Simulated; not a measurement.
**Nudged elastic band run: BH₆NO**

Input:

```yaml
crystal:
  periodic: [false, false, false]
  atoms:
    - { symbol: B, position_ang: [0.176496, -0.762396, 0.226746] }
    - { symbol: "N", position_ang: [0.082721, -0.246544, 1.525668] }
    - { symbol: H, position_ang: [-0.768575, -0.289602, 2.086246] }
    - { symbol: H, position_ang: [0.882296, 0.121948, 2.040955] }
    - { symbol: H, position_ang: [1.244269, -0.711432, -0.344281] }
    - { symbol: H, position_ang: [-0.818913, -1.223112, -0.289595] }
    - { symbol: O, position_ang: [-0.775987, 2.717351, 1.288334] }
    - { symbol: H, position_ang: [-1.017757, 3.174882, 0.466] }
    - { symbol: H, position_ang: [-0.51415, 1.818607, 1.007727] }
basis:
  gaussian: { orbitals: def2-SVPD }
hamiltonian:
  xc: pbe
  dispersion: d4
neb:
  order_check: false
  images: 9
  f_tol: 0.05
  max_iterations: 60
  final_atoms:
    - { symbol: B, position_ang: [-0.11937502, 0.46082874, 0.17081162] }
    - { symbol: "N", position_ang: [0.09371508, 0.14883129, 1.81061472] }
    - { symbol: H, position_ang: [-0.79501332, 0.17570755, 2.32609999] }
    - { symbol: H, position_ang: [0.5438288, -0.75964302, 1.97785111] }
    - { symbol: H, position_ang: [1.01266495, 0.25684669, -0.27925945] }
    - { symbol: H, position_ang: [-0.9610902, -0.36815614, -0.18968723] }
    - { symbol: O, position_ang: [-0.52239064, 1.85119822, 0.10989934] }
    - { symbol: H, position_ang: [-1.45894402, 1.94629726, -0.11289503] }
    - { symbol: H, position_ang: [0.69700438, 0.8877914, 2.19436492] }
  initial_path:
    images:
      - { positions_ang: [[0.176496, -0.762396, 0.226746], [0.082721, -0.246544, 1.525668], [-0.768575, -0.289602, 2.086246], [0.882296, 0.121948, 2.040955], [1.244269, -0.711432, -0.344281], [-0.818913, -1.223112, -0.289595], [-0.775987, 2.717351, 1.288334], [-1.017757, 3.174882, 0.466], [-0.51415, 1.818607, 1.007727]] }
      - { positions_ang: [[0.14029235, -0.62515291, 0.19088552], [0.06232695, -0.18066085, 1.60867787], [-0.79609013, -0.2565152, 2.16561574], [0.877724, 0.17328758, 2.12368149], [1.2014759, -0.59877978, -0.38253939], [-0.86115526, -0.99925104, -0.34274142], [-0.6581393, 2.48910898, 1.12033353], [-1.03753276, 2.91642313, 0.41291876], [-0.43850174, 1.6812421, 1.1109679]] }
      - { positions_ang: [[0.10408869, -0.48790983, 0.15502504], [0.0419329, -0.1147777, 1.69168774], [-0.82360526, -0.22342839, 2.24498547], [0.87315201, 0.22462716, 2.20640799], [1.15868279, -0.48612757, -0.42079778], [-0.90339752, -0.77539008, -0.39588784], [-0.5402916, 2.26086695, 0.95233306], [-1.05730853, 2.65796426, 0.35983753], [-0.36285348, 1.5438772, 1.21420879]] }
      - { positions_ang: [[0.06788504, -0.35066674, 0.11916456], [0.02153885, -0.04889456, 1.77469761], [-0.85112039, -0.19034159, 2.32435521], [0.86858001, 0.27596675, 2.28913448], [1.11588969, -0.37347535, -0.45905616], [-0.94563978, -0.55152912, -0.44903426], [-0.42244391, 2.03262493, 0.78433258], [-1.07708429, 2.39950539, 0.30675629], [-0.28720523, 1.40651229, 1.31744969]] }
      - { positions_ang: [[0.03168138, -0.21342366, 0.08330408], [0.00114479, 0.01698859, 1.85770748], [-0.87863552, -0.15725478, 2.40372494], [0.86400802, 0.32730633, 2.37186098], [1.07309659, -0.26082313, -0.49731455], [-0.98788203, -0.32766817, -0.50218068], [-0.30459621, 1.8043829, 0.61633211], [-1.09686005, 2.14104653, 0.25367506], [-0.21155697, 1.26914739, 1.42069059]] }
      - { positions_ang: [[-0.00452227, -0.07618057, 0.0474436], [-0.01924926, 0.08287174, 1.94071734], [-0.90615065, -0.12416798, 2.48309468], [0.85943602, 0.37864591, 2.45458747], [1.03030349, -0.14817092, -0.53557294], [-1.03012429, -0.10380721, -0.5553271], [-0.18674851, 1.57614088, 0.44833164], [-1.11663582, 1.88258766, 0.20059382], [-0.13590871, 1.13178249, 1.52393149]] }
      - { positions_ang: [[-0.02749282, 0.03122129, 0.0721172], [0.00334361, 0.09606365, 1.91469682], [-0.88392318, -0.06419287, 2.45169574], [0.79631458, 0.15098812, 2.3592402], [1.02677578, -0.06716739, -0.48431024], [-1.01631747, -0.15667699, -0.48219913], [-0.25387694, 1.63115235, 0.38064518], [-1.18509746, 1.89532958, 0.13789605], [0.03067391, 1.08298427, 1.65801817]] }
      - { positions_ang: [[-0.05046337, 0.13862315, 0.09679081], [0.02593648, 0.10925556, 1.8886763], [-0.86169572, -0.00421777, 2.4202968], [0.73319313, -0.07666966, 2.26389293], [1.02324807, 0.01383613, -0.43304754], [-1.00251066, -0.20954678, -0.40907115], [-0.32100536, 1.68616382, 0.31295872], [-1.2535591, 1.9080715, 0.07519828], [0.19725653, 1.03418605, 1.79210486]] }
      - { positions_ang: [[-0.07343392, 0.24602501, 0.12146441], [0.04852934, 0.12244747, 1.86265577], [-0.83946825, 0.05575734, 2.38889787], [0.67007169, -0.30432745, 2.16854566], [1.01972036, 0.09483965, -0.38178485], [-0.98870384, -0.26241657, -0.33594318], [-0.38813379, 1.74117529, 0.24527226], [-1.32202074, 1.92081342, 0.01250051], [0.36383915, 0.98538784, 1.92619155]] }
      - { positions_ang: [[-0.09640447, 0.35342688, 0.14613802], [0.07112221, 0.13563938, 1.83663525], [-0.81724079, 0.11573244, 2.35749893], [0.60695024, -0.53198523, 2.07319839], [1.01619265, 0.17584317, -0.33052215], [-0.97489702, -0.31528635, -0.26281521], [-0.45526221, 1.79618676, 0.1775858], [-1.39048238, 1.93355534, -0.05019726], [0.53042176, 0.93658962, 2.06027823]] }
      - { positions_ang: [[-0.11937502, 0.46082874, 0.17081162], [0.09371508, 0.14883129, 1.81061472], [-0.79501332, 0.17570755, 2.32609999], [0.5438288, -0.75964302, 1.97785111], [1.01266495, 0.25684669, -0.27925945], [-0.9610902, -0.36815614, -0.18968723], [-0.52239064, 1.85119822, 0.10989934], [-1.45894402, 1.94629726, -0.11289503], [0.69700438, 0.8877914, 2.19436492]] }
```

Command:

```bash
$ dft run input.yaml --threads 4 --pin off --max-ram 5120MiB --backend cpu --events-out ev --progress --plain --runs-dir out
```

Output, in part (warnings, iteration lines, the closing report on the highest movable image, with atoms numbered from 0):

```
NEB end point (image 0): max|allowed force component| = 5.393e-3 eV/Å (the criterion of neb.relax_end_points is 1.000e-2)
NEB end point (image 10): max|allowed force component| = 6.899e-3 eV/Å (the criterion of neb.relax_end_points is 1.000e-2)
NEB iter   1: max|band force component| = 1.768e1 eV/Å  barrier→ = 2.9311 eV  barrier← = 3.3611 eV  Δτ_max = 0.2000 Å  (294 SCF iters)
NEB iter   2: max|band force component| = 2.709e0 eV/Å  barrier→ = 1.0009 eV  barrier← = 1.4309 eV  Δτ_max = 0.2000 Å  (304 SCF iters)
NEB iter   3: max|band force component| = 4.113e0 eV/Å  barrier→ = 0.8096 eV  barrier← = 1.2396 eV  Δτ_max = 0.1000 Å  (290 SCF iters)
NEB iter   4: max|band force component| = 1.363e0 eV/Å  barrier→ = 0.6001 eV  barrier← = 1.0302 eV  Δτ_max = 0.1962 Å  (256 SCF iters)
NEB iter   5: max|band force component| = 1.727e0 eV/Å  barrier→ = 0.8013 eV  barrier← = 1.2314 eV  Δτ_max = 0.1011 Å  (282 SCF iters)
NEB iter   6: max|band force component| = 1.038e0 eV/Å  barrier→ = 0.8329 eV  barrier← = 1.2629 eV  Δτ_max = 0.1022 Å  (257 SCF iters)
NEB iter   7: max|band force component| = 1.431e0 eV/Å  barrier→ = 0.6243 eV  barrier← = 1.0543 eV  Δτ_max = 0.0506 Å  (266 SCF iters)
NEB iter   8: max|band force component| = 1.092e0 eV/Å  barrier→ = 0.5234 eV  barrier← = 0.9534 eV  Δτ_max = 0.1007 Å  (255 SCF iters)
NEB iter   9: max|band force component| = 1.357e0 eV/Å  barrier→ = 0.4362 eV  barrier← = 0.8662 eV  Δτ_max = 0.0501 Å  (265 SCF iters)
NEB iter  10: max|band force component| = 6.526e-1 eV/Å  barrier→ = 0.4168 eV  barrier← = 0.8469 eV  CI = image 6  Δτ_max = 0.1004 Å  (256 SCF iters)
NEB iter  11: max|band force component| = 6.036e-1 eV/Å  barrier→ = 0.4801 eV  barrier← = 0.9101 eV  CI = image 6  Δτ_max = 0.0501 Å  (255 SCF iters)
NEB iter  12: max|band force component| = 4.452e-1 eV/Å  barrier→ = 0.4638 eV  barrier← = 0.8939 eV  CI = image 6  Δτ_max = 0.0495 Å  (257 SCF iters)
NEB iter  13: max|band force component| = 8.206e-2 eV/Å  barrier→ = 0.4593 eV  barrier← = 0.8893 eV  CI = image 6  Δτ_max = 0.0261 Å  (267 SCF iters)
NEB iter  14: max|band force component| = 5.855e-2 eV/Å  barrier→ = 0.4582 eV  barrier← = 0.8883 eV  CI = image 6  Δτ_max = 0.0260 Å  (261 SCF iters)
NEB iter  15: max|band force component| = 6.249e-2 eV/Å  barrier→ = 0.4580 eV  barrier← = 0.8880 eV  CI = image 6  Δτ_max = 0.0130 Å  (266 SCF iters)
NEB iter  16: max|band force component| = 2.751e-2 eV/Å  barrier→ = 0.4578 eV  barrier← = 0.8879 eV  CI = image 6  Δτ_max = 0.0000 Å  (513 SCF iters)
Total energy: -4303.50148845 eV, -158.1507626823 hartree
Atom 0 at    -0.044444     0.157901     0.275590 Å, force    -0.004021     0.003433     0.010403 eV/Å
Atom 1 at    -0.001029     0.106897     1.839296 Å, force     0.005998     0.003927    -0.016980 eV/Å
Atom 2 at    -0.748605    -0.398514     2.319101 Å, force    -0.000525     0.003288     0.001182 eV/Å
Atom 3 at     0.896416    -0.113782     2.276128 Å, force    -0.003029    -0.000149     0.008290 eV/Å
Atom 4 at     1.018446    -0.088506    -0.265026 Å, force     0.001623     0.000931    -0.001303 eV/Å
Atom 5 at    -1.052746    -0.340919    -0.202428 Å, force    -0.000248     0.000655    -0.000377 eV/Å
Atom 6 at    -0.230662     1.793047     0.317865 Å, force     0.000686    -0.000673    -0.001255 eV/Å
Atom 7 at    -1.116244     2.062289     0.015463 Å, force    -0.000601    -0.000409     0.004115 eV/Å
Atom 8 at    -0.230732     1.421289     1.431811 Å, force     0.000117    -0.011004    -0.004075 eV/Å
Dipole moment:    -0.274600     0.075433     0.456837 e Å
```

It converged. A vibrational analysis at the climbing image gives one clearly imaginary mode, 1037i cm⁻¹: a first-order saddle point. The orbitals stay closed-shell, which can raise the energy where a bond breaks towards radicals; this wasn't checked here.

Final band (atoms are numbered from 1 in the order of the input):

```
image  path coordinate (Å)  energy (kJ/mol)  O7–H9 (Å)  B1–O7 (Å)  N2–H9 (Å)
    0                 0.00              0.0       0.98       3.76       2.21
    1                 0.54              0.6       0.98       3.60       2.22
    2                 1.07              1.7       0.98       3.41       2.27
    3                 1.61              3.5       0.98       3.15       2.32
    4                 2.15              8.1       0.98       2.67       2.25
    5                 2.68             22.5       0.99       2.06       1.95
    6                 3.22             44.2       1.17       1.65       1.40
    7                 3.76            -16.1       1.80       1.49       1.05
    8                 4.30            -36.1       2.31       1.45       1.03
    9                 4.83            -39.5       2.44       1.45       1.03
   10                 5.37            -41.5       2.60       1.45       1.03
```

Time of the run: 91 s on 4 threads of Arm Neoverse V2, with other jobs on the host, peak memory 0.13 GiB.
